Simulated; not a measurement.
# C3H4ClF: vertical spin-state energies, by script

Which spin state of C3H4ClF lies lowest at this geometry? Aim: vertical spin-state energies, for C3H4ClF, run from a script. SMILES: CC(F)=CCl.

Program: an electronic-structure code through its Python package. Level of theory: r2SCAN/cc-pVDZ. These are calculated values, not measurements.

## Step 1: The structure

Bond lengths: C1–C2 1.524 Å, C2–F3 1.351 Å, C2–C4 1.276 Å, C4–Cl5 1.717 Å, C1–H6 1.068 Å, C1–H7 1.055 Å, C1–H8 1.143 Å, C4–H9 1.097 Å. Angles: C1–C2–F3 115.7°, C1–C2–C4 128.0°, F3–C2–C4 116.2°, C2–C1–H6 109.8°, C2–C1–H7 111.5°, C2–C1–H8 110.3°, H6–C1–H7 113.0°, H6–C1–H8 103.7°, H7–C1–H8 108.3°, C2–C4–Cl5 129.1°, C2–C4–H9 123.7°, Cl5–C4–H9 106.7°.

No structure file is read: the coordinates are typed or built in the script.

## Step 2: The code

Contents of spin_c3h4clf.py:

```python
"""Vertical spin-state energies of C3H4ClF."""

import warnings

import dft as az


def main() -> None:
    warnings.simplefilter("ignore", az.DeckWarning)

    molecule = (
        az.Crystal.molecule()
        .atom("C", (1.0068, 0.023, 0.6535))
        .atom("C", (-0.0558, -0.4581, -0.3269))
        .atom("F", (0.2015, -1.6346, -0.9393))
        .atom("C", (-1.1361, 0.1305, -0.6667))
        .atom("Cl", (-1.8045, 1.5966, -0.0736))
        .atom("H", (1.9167, 0.2236, 0.1309))
        .atom("H", (1.1311, -0.655, 1.4522))
        .atom("H", (0.7146, 1.0389, 1.0876))
        .atom("H", (-1.8857, -0.3111, -1.3349))
    )

    calc = molecule.calculation().basis(gaussian="cc-pVDZ").functional("r2SCAN")
    found = {}
    for unpaired in [0, 2, 4]:
        summary = calc.spin("collinear", total=unpaired).run(threads=1).report
        s = unpaired / 2
        found[unpaired] = summary["free_energy_ev"]
        print(f"2S+1 = {unpaired + 1}: E = {found[unpaired]:.5f} eV, <S^2> = {abs(summary['mean_field']['state']['spin_squared']):.3f} (pure state {s * (s + 1):.2f})")
    lowest = min(found, key=found.get)
    for unpaired, e in found.items():
        print(f"multiplicity {unpaired + 1}: {(e - found[lowest]):.3f} eV above the lowest")


if __name__ == "__main__":
    main()
```

## Step 3: What the engine is handed

The package turns the script's settings into the engine's input (first run):

```yaml
crystal:
  periodic: [false, false, false]
  atoms:
    - { symbol: C, position_ang: [1.0068, 0.023, 0.6535] }
    - { symbol: C, position_ang: [-0.0558, -0.4581, -0.3269] }
    - { symbol: F, position_ang: [0.2015, -1.6346, -0.9393] }
    - { symbol: C, position_ang: [-1.1361, 0.1305, -0.6667] }
    - { symbol: Cl, position_ang: [-1.8045, 1.5966, -0.0736] }
    - { symbol: H, position_ang: [1.9167, 0.2236, 0.1309] }
    - { symbol: H, position_ang: [1.1311, -0.655, 1.4522] }
    - { symbol: H, position_ang: [0.7146, 1.0389, 1.0876] }
    - { symbol: H, position_ang: [-1.8857, -0.3111, -1.3349] }
basis:
  gaussian:
    orbitals: cc-pVDZ
hamiltonian:
  xc: r2scan
magnetization:
  spin_polarized: true
  initial_magnetization: 0.0
```

## Step 4: Launch

Started as:

```sh
python spin_c3h4clf.py
```

Log:

```text
2S+1 = 1: E = -18411.30429 eV, <S^2> = 0.000 (pure state 0.00)
2S+1 = 3: E = -18406.73256 eV, <S^2> = 2.011 (pure state 2.00)
2S+1 = 5: E = -18399.54254 eV, <S^2> = 6.012 (pure state 6.00)
multiplicity 1: 0.000 eV above the lowest
multiplicity 3: 4.572 eV above the lowest
multiplicity 5: 11.762 eV above the lowest
```

It took 36 s on 1 thread of Arm Neoverse V2, shared host; peak memory 0.26 GiB.

## Step 5: What changed from run to run

The engine's inputs for the other runs:

Run 2, against run 1:

```diff
@@ -20 +20 @@
-  initial_magnetization: 0.0
+  initial_magnetization: 2.0
```

Run 3, against run 1:

```diff
@@ -20 +20 @@
-  initial_magnetization: 0.0
+  initial_magnetization: 4.0
```

## Step 6: The engine's runs

The 3 runs, in the order started:

```csv
run,2S+1,energy from run 1 (eV),<S²>,SCF cycles,CPU time (s)
1,1,0.0000,0.00,16,8.9
2,3,4.5717,2.01,23,12
3,5,11.7617,6.01,36,15
```

## Step 7: Outcome

| quantity | value |
| --- | --- |
| runs compared | 3 |
| lowest | run 1 (2S+1 = 1) |
| next above it by | 4.572 eV |

**Reading.** In order: multiplicity 1 (+0.00 eV), multiplicity 3 (+4.57 eV) and multiplicity 5 (+11.76 eV), all at the one geometry. The geometry is a force-field or estimated start, not a minimum of this method, and the basis set is short of its limit. All parts are taken at fixed geometry, without zero-point energy.
